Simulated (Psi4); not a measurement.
# UTPSS/def2-SVPD run of CH4NSi (SMILES [H]/N=C/[SiH2])

Aim: the vertical ionisation energy of CH4NSi at UTPSS/def2-SVPD, from 2 runs. 

The calculation is run with Psi4 1.11.

1 further run of the same task is left out (set aside as unsound or not needed).

## 1. The structure to begin with

CH4NSi has 7 atoms, charge 0, and is taken as a doublet. SMILES: `[H]/N=C/[SiH2]`. The coordinates come from a GFN2-xTB relaxation.

Bond lengths: N1–C2 1.286 Å, C2–Si3 1.829 Å, N1–H4 1.018 Å, C2–H5 1.102 Å, Si3–H6 1.445 Å, Si3–H7 1.453 Å. Angles: N1–C2–Si3 119.7°, N1–C2–H5 123.0°, Si3–C2–H5 117.4°, C2–N1–H4 114.6°, C2–Si3–H6 123.1°, C2–Si3–H7 118.6°, H6–Si3–H7 118.3°.

## 2. Energy and gradient at UTPSS/def2-SVPD

ch4nsi.dat

```
memory 1.6 GB

molecule mol {
  0 2
  N     -1.548860    -0.132150    -0.159430
  C     -0.314040    -0.117140    -0.518110
  Si     0.986230     0.201460     0.727650
  H     -2.206780    -0.315210    -0.914920
  H      0.010790    -0.289530    -1.556520
  H      0.698950     0.439760     2.123830
  H      2.373720     0.212800     0.297500
  symmetry c1
}

set basis def2-SVPD
set reference uks
set puream true
set e_convergence 1e-09
set d_convergence 1e-08
set scf_type pk
set dft_radial_points 99
set dft_spherical_points 590
set maxiter 200

e_tot, wfn = gradient("tpss", return_wfn=True)
print_variables()
```

Command:

```
psi4 -i ch4nsi.dat -o ch4nsi.out -n 1
```

ch4nsi.out, shortened:

```text
[...]
  Running in c1 symmetry.
[...]
  Nuclear repulsion =   91.149019540174649
[...]
  Multiplicity = 2
[...]
  Nalpha       = 16
  Nbeta        = 15
[...]
    Number of basis functions: 96
[...]
   @UKS iter   1:  -384.13880481746696   -2.19735e-02   8.77485e-03 DIIS/ADIIS
[...]
   @UKS iter  15:  -384.55781389032376   -1.42109e-12   7.70629e-09 DIIS
[...]
   @S^2 Observed:                7.616645595E-01
[...]
    Orbital Energies [Eh]
    ---------------------
    Alpha Occupied:
       1A    -65.680957     2A    -14.112909     3A    -10.044924
       4A     -5.127436     5A     -3.510180     6A     -3.504205
       7A     -3.503781     8A     -0.830886     9A     -0.580214
      10A     -0.477984    11A     -0.462438    12A     -0.347766
      13A     -0.342267    14A     -0.317522    15A     -0.225149
      16A     -0.175020
    Alpha Virtual:
      17A     -0.049114    18A     -0.013920    19A      0.008392
      20A      0.024405    21A      0.026692    22A      0.060471
      23A      0.080034    24A      0.083591    25A      0.127788
[...]
  @UKS Final Energy:  -384.55781389032376
   => Energetics <=
    Nuclear Repulsion Energy =             91.1490195401746490
    One-Electron Energy =                -709.4693518514848165
    Two-Electron Energy =                 268.4666868401670285
    DFT Exchange-Correlation Energy =     -34.7041684191806254
    Empirical Dispersion Energy =           0.0000000000000000
    VV10 Nonlocal Energy =                  0.0000000000000000
    Total Energy =                       -384.5578138903237573
[...]
 Multipole Moments:
 ------------------------------------------------------------------------------------
     Multipole            Electronic (a.u.)      Nuclear  (a.u.)        Total (a.u.)
 ------------------------------------------------------------------------------------
 L = 1.  Multiply by 2.5417464519 to convert [e a0] to [Debye]
 Dipole X            :         -0.2483582            0.6517961            0.4034379
 Dipole Y            :          0.0483772           -0.1081478           -0.0597707
 Dipole Z            :          0.3369317           -0.8009593           -0.4640276
 Magnitude           :                                                    0.6177834
[...]
  -Total Gradient:
     Atom            X                  Y                   Z
    ------   -----------------  -----------------  -----------------
       1        0.011641863989    -0.001915494788    -0.014004045948
       2       -0.004986896730     0.000217369020     0.002436374491
       3       -0.000822509649     0.000959805144     0.005847406179
       4        0.002936592021     0.001880954289     0.008762233395
       5       -0.002068805056     0.000919423683     0.005999260242
       6        0.004263729635    -0.001961606850    -0.012237300327
       7       -0.010964825482    -0.000100224643     0.003197561914
[...]
```

Wall time 94 s (1 thread of Intel Xeon Platinum 8488C (Sapphire Rapids), shared host); peak memory 0.88 GiB.

## 3. The singlet cation at the same level

job.dat

```
memory 1600 mb

molecule system {
  1 1
  N     -1.548860    -0.132150    -0.159430
  C     -0.314040    -0.117140    -0.518110
  Si     0.986230     0.201460     0.727650
  H     -2.206780    -0.315210    -0.914920
  H      0.010790    -0.289530    -1.556520
  H      0.698950     0.439760     2.123830
  H      2.373720     0.212800     0.297500
  units angstrom
  symmetry c1
  no_reorient
  no_com
}

set {
  basis                def2-SVPD
  puream               true
  e_convergence        1e-09
  d_convergence        1e-08
  scf_type             pk
  dft_radial_points    99
  dft_spherical_points 590
}

result, w = gradient('tpss', return_wfn=True)
oeprop(w, 'QUADRUPOLE', 'DIPOLE', 'MULLIKEN_CHARGES')
print_variables()
```

Command:

```
psi4 job.dat job.out -n 1
```

job.out, shortened:

```text
[...]
  Running in c1 symmetry.
[...]
  Nuclear repulsion =   91.149019540174649
[...]
  Multiplicity = 1
[...]
  Nalpha       = 15
  Nbeta        = 15
[...]
    Number of basis functions: 96
[...]
   @RKS iter   1:  -384.09387979167280    2.29517e-02   6.05750e-03 ADIIS/DIIS
[...]
   @RKS iter  12:  -384.27495907345366   -2.10321e-12   5.30042e-09 DIIS
[...]
  @RKS Final Energy:  -384.27495907345366
   => Energetics <=
    Nuclear Repulsion Energy =             91.1490195401746490
    One-Electron Energy =                -701.6291354949179322
    Two-Electron Energy =                 260.6353293385719212
    DFT Exchange-Correlation Energy =     -34.4301724572823176
    Empirical Dispersion Energy =           0.0000000000000000
    VV10 Nonlocal Energy =                  0.0000000000000000
    Total Energy =                       -384.2749590734536582
[...]
  -Total Gradient:
     Atom            X                  Y                   Z
    ------   -----------------  -----------------  -----------------
       1       -0.009563120957    -0.004512886990    -0.020095308472
       2        0.009828487053     0.003791000910     0.016702178197
       3        0.000344962452    -0.000259201457    -0.002437860223
       4        0.006733030161     0.002365802140     0.009809928764
       5       -0.002661302001     0.000566904641     0.004303622322
       6        0.004774858885    -0.001922926124    -0.011808638672
       7       -0.009456678513    -0.000028365190     0.003527865735
[...]
 Multipole Moments:
 ------------------------------------------------------------------------------------
     Multipole            Electronic (a.u.)      Nuclear  (a.u.)        Total (a.u.)
 ------------------------------------------------------------------------------------
 L = 1.  Multiply by 2.5417464519 to convert [e a0] to [Debye]
 Dipole X            :         -2.5405307            3.6994035            1.1588728
 Dipole Y            :         -2.2167115            2.3439596            0.1272481
 Dipole Z            :        -10.9136930           11.1726656            0.2589725
 Magnitude           :                                                    1.1942550
 L = 2.  Multiply by 1.3450342976 to convert [e a0^2] to [Debye ang]
 Quadrupole XX       :       -160.8671361          149.9656696          -10.9014665
 Quadrupole XY       :        -19.9318451           21.2123691            1.2805239
[...]
```

Run time: 50 s. Hardware: 1 thread of Intel Xeon Platinum 8488C (Sapphire Rapids), shared host; peak memory 0.88 GiB.

## 4. Outcome

Level: UTPSS/def2-SVPD.

| quantity | value |
| --- | --- |
| doublet CH4NSi: total energy | -384.55781 Eh |
| doublet CH4NSi: dipole moment | 1.57 D |
| doublet CH4NSi: HOMO energy (highest over α and β) | -4.76 eV |
| doublet CH4NSi: LUMO energy (lowest over α and β) | -3.26 eV |
| doublet CH4NSi: ⟨S²⟩ | 0.762 |
| doublet CH4NSi: largest force on an atom | 0.942 eV/Å |
| singlet cation: total energy | -384.27496 Eh |
| singlet cation: HOMO energy | -12.12 eV |
| singlet cation: LUMO energy | -10.53 eV |
| singlet cation: HOMO–LUMO gap | 1.59 eV |
| singlet cation: largest force on an atom | 1.168 eV/Å |
| vertical ionisation energy (to the singlet cation) | 7.697 eV |

**Reading.** Removing an electron at fixed nuclei costs 7.70 eV (743 kJ/mol). The largest force (doublet CH4NSi) is 0.94 eV/Å: the shape isn't a stationary point for this species at this level. Only the singlet of the ionised species was computed; a triplet could lie lower.
